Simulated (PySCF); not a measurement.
Structure problem from calculated spectra and properties.

Formula: C5H6.

| Property | Result |
| --- | --- |
| UV, strongest line | among the 10 lowest singlet transitions: S3 at 5.70 eV (217 nm, f = 0.783) [TDDFT B3LYP/def2-SVPD] |
| 1H NMR | chemical shifts (computed TMS as zero) by class: 6.48 (1 H), 6.15 (1 H), 5.34 (1 H), 5.13 (1 H), 5.12 (2 H) ppm [GIAO B97-2/pcSseg-2] |
| Dipole | 0.24 D [B3LYP/def2-SVPD] |
| Rotational structure | rotational constants A, B, C: 34.602, 2.306, 2.195 GHz [PBE0-D3(BJ)/def2-SVP] |
| 13C NMR | chemical shifts (computed TMS as zero) by class: 229.2 (1 C), 142.5 (1 C), 121.6 (1 C), 100.8 (1 C), 79.4 (1 C) ppm [GIAO B97-2/pcSseg-2] |
| Couplings | largest of the computed one-bond spin–spin couplings (means over like bonds): 13C–1H +180.7 (×2), 13C–1H +171.5, 13C–1H +169.6, 13C–1H +165.3, 13C–1H +165.1, 13C–13C +111.7, 13C–13C +110.4, 13C–13C +77.2 Hz [B3LYP/pcJ-1, spin–dipole term left out] |
| Triplet | lowest triplet excitation (Tamm–Dancoff): 3.28 eV [TDA B3LYP/def2-SVPD] |
| Valence photoelectron | vertical ionisation energy: 8.64 eV [ΔSCF B3LYP/def2-SVPD] |

Gas-phase values; electronic properties from PySCF, density fitting. Levels stand in brackets. Geometry: PBE0-D3(BJ)/def2-SVP, one conformer, isolated molecule. NMR classes are plain means over equivalent atoms (diastereotopic ones count apart unless rotation or inversion swaps them), as if these changed places fast.

**Question.** Propose a structure and show how it fits.

**Answer.** Numbering: `[CH2:1]=[C:2]=[CH:3][CH:4]=[CH2:5]`. Its formula, C5H6, gives 3 degrees of unsaturation: 0 rings and 3 π bonds in the structure found. 5 carbons fall into 5 classes; from least to most shielded: central carbon of cumulated double bonds [C2] (229.2 ppm), alkene CH carbon [C4] (142.5 ppm), terminal =CH2 carbon [C5] (121.6 ppm), outer carbon of cumulated double bonds [C3] (100.8 ppm), outer carbon of cumulated double bonds [C1] (79.4 ppm). Hydrogen classes from least to most shielded: 1 H on an alkene CH carbon, C4 (6.48 ppm), 1 H on an outer carbon of cumulated double bonds, C3 (6.15 ppm), 1 H on a terminal =CH2 carbon, C5 (5.34 ppm), 1 H on a terminal =CH2 carbon, C5 (5.13 ppm), 2 H on an outer carbon of cumulated double bonds, C1 (5.12 ppm). The couplings run between: +180.7 Hz, outer carbon of cumulated double bonds [C1] and its hydrogen (with 1 like pair); +171.5 Hz, terminal =CH2 carbon [C5] and its hydrogen; +169.6 Hz, outer carbon of cumulated double bonds [C3] and its hydrogen; +165.3 Hz, terminal =CH2 carbon [C5] and its hydrogen; +165.1 Hz, alkene CH carbon [C4] and its hydrogen; +111.7 Hz, outer carbon of cumulated double bonds [C1] and central carbon of cumulated double bonds [C2]; +110.4 Hz, central carbon of cumulated double bonds [C2] and outer carbon of cumulated double bonds [C3]; +77.2 Hz, alkene CH carbon [C4] and terminal =CH2 carbon [C5]. The first electron is taken from the HOMO, whose largest Löwdin shares are 0.26 on the terminal =CH2 carbon, 0.22 on the central carbon of cumulated double bonds, 0.19 on an outer carbon of cumulated double bonds and 0.18 on the alkene CH carbon. The optimised geometry has point group Cs and is an asymmetric top. Structure: `C=C=CC=C`. Computed isomers that give other values at the same levels: `C=CC1C=C1` (rotational constant A: 19.550 GHz; this holds for the one conformer computed); `C=C1C=C1C` (rotational constant A: 12.050 GHz; this holds for the one conformer computed); `C#CC(=C)C` (rotational constant A: 9.364 GHz; this holds for the one conformer computed). The assignments are read from this structure; whether some other isomer fits the data as well wasn't checked.

Conformer computed: `[CH2:1]=[C:2]=[CH:3][CH:4]=[CH2:5]`: C2–C3–C4–C5 180°.

Wall-clock times with 11 atoms in the input: PBE0-D3(BJ)/def2-SVP geometry optimisation (4 runs), 7.1 to 29 s each; B3LYP/pcJ-1 indirect spin-spin coupling, 18 s; B97-2/pcSseg-2 NMR shielding, 29 s; TDDFT B3LYP/def2-SVPD, 38 s. They ran on one thread of Arm Neoverse V2 or Intel Xeon Platinum 8259CL (where recorded). This isn't a like-for-like benchmark. Some hosts were shared with other jobs.
